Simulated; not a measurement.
The C1–H2 bond of CH2 (SMILES [CH2]) is stretched (multiplicity 3, the rest rigid).
Geometry at rest (charge 0, multiplicity 3):
```
atom    x (Å)    y (Å)   z (Å)
----  -------  -------  ------
C     -0.0004   0.1031  0.0000
H     -0.9952  -0.3128  0.0000
H      0.9974  -0.3058  0.0000
```

Cores are frozen in the correlated methods.

Run with an electronic-structure code (Gaussian basis) for Hartree–Fock, density functionals and correlated methods. Values without a source in brackets are computed.

Energies above the point at 1.078 Å (the B3LYP-D3(BJ) bond length), FCI/cc-pVDZ (kcal/mol): 8.19 at 0.970 Å; 2.83 at 1.186 Å; 103.04 at 3.450 Å.

Task: Take the last value as the depth D of a Morse curve D(1 − e^(−a(R − R₀)))², fit a and R₀ to the two near points, and test it at 1.456 and 1.887 Å.

Result: 
With D = 103.0, both near points (counted from the curve's value at 1.078 Å) are met by a = 2.02 Å⁻¹ and R₀ = 1.094 Å, so k = 2Da² = 839 kcal/(mol Å²). The curve then gives 27.5 and 65.5 kcal/mol; the level itself gives 28.9 and 72.9, so Morse is off by -1.4 and -7.4.

The program is an electronic-structure code.
